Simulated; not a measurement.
Reaction: CHOS+ (SMILES [OH+]=C=S) → CHOS+ (SMILES O=C=[SH+])
Each species at its own B3LYP-D3(BJ)/def2-TZVP minimum, one conformer.

Total energies in hartree. UHF or UKS for unpaired electrons; spin-orbit terms are left out. Correlated methods leave the cores frozen. No relativity.

```csv
species,HF/cc-pV(T+d)Z,CCSD(T)/cc-pV(T+d)Z,HF/cc-pV(Q+d)Z,CCSD(T)/cc-pV(Q+d)Z,CCSDT(Q)/cc-pV(T+d)Z
1: CHOS+ (SMILES C(=S)=[OH+]),-510.58194,-511.16393,-510.59402,-511.21253,-511.16654
2: CHOS+ (SMILES C(=[SH+])=O),-510.59310,-511.17004,-510.60526,-511.21851,-511.17268
```

### Question
Work out the isomerisation energy (enthalpy at 298 K, B3LYP-D3(BJ) rigid-rotor harmonic-oscillator terms) in kcal/mol: take Hartree-Fock from cc-pV(Q+d)Z, extrapolate the CCSD(T) correlation energy as X^-3 (X = 3, 4), and add CCSDT(Q) - CCSD(T) in cc-pV(T+d)Z. The further terms named in the bracket sum to -0.00208 hartree. 1 hartree = 627.51 kcal/mol.

### Answer

Species 1: correlation (64·(-0.61851) - 27·(-0.58199))/37 = -0.64516; step -0.00261; E1 = -510.59402 + (-0.64516) + (-0.00261) = -511.24179
Species 2: correlation (64·(-0.61325) - 27·(-0.57694))/37 = -0.63975; step -0.00264; E2 = -510.60526 + (-0.63975) + (-0.00264) = -511.24765
-1·E1 +1·E2 -0.00208 = -0.00794 hartree = -5.0 kcal/mol.
